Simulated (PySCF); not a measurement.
Isomers of C4H3F. Method used: PBE0-D3(BJ)/def2-SVP geometry optimisation, gas phase in PySCF 2.14.0. Energies are electronic, without zero-point or thermal terms, for one conformer each. No frequencies were run at this level. Point groups hold within 0.08 Å.

**Question.** Rank from lowest to highest electronic energy at this level (kcal/mol).
A. `C1C(C=1)=CF`
B. `C=C1C=C1F`

**Answer.** B (0.0), A (2.2).

Neighbours under 2.5 kcal/mol apart (C=C1C=C1F and FC=C1C=C1) can change places with a better method, another conformer or zero-point energy.

```json
{"SMILES": "C=C1C=C1F", "E (Eh)": "-253.47122", "E rel (kcal/mol)": "0.0", "dipole (D)": "1.52", "point group": "Cs", "A, B, C (MHz)": "13502, 3899, 3025"}
{"SMILES": "FC=C1C=C1", "E (Eh)": "-253.46775", "E rel (kcal/mol)": "2.2", "dipole (D)": "3.04", "point group": "Cs", "A, B, C (MHz)": "20901, 3288, 2841"}
```

**Question.** How do the relative energies change in single points at CAM-B3LYP/pcSseg-2 (no added dispersion term) on the same geometries?

**Answer.** 
```tsv
SMILES	PBE0-D3(BJ)/def2-SVP (kcal/mol)	CAM-B3LYP/pcSseg-2 (kcal/mol)	shift
C=C1C=C1F	0.0	0.0	0.0
FC=C1C=C1	2.2	0.0	-2.2
```

Each column counts from its own lowest isomer. FC=C1C=C1 becomes the lowest; the largest shift is 2.2 kcal/mol.

Wall times with 8 atoms in the input: CAM-B3LYP/pcSseg-2 NMR shielding (2 runs), 21 to 27 s each; PBE0-D3(BJ)/def2-SVP geometry optimisation (2 runs), 24 to 35 s each. They ran on one thread of Arm Neoverse V1 or Intel Xeon Platinum 8259CL (where recorded). Each time covers all that its run computed. Some hosts were shared with other jobs, which can slow a run.
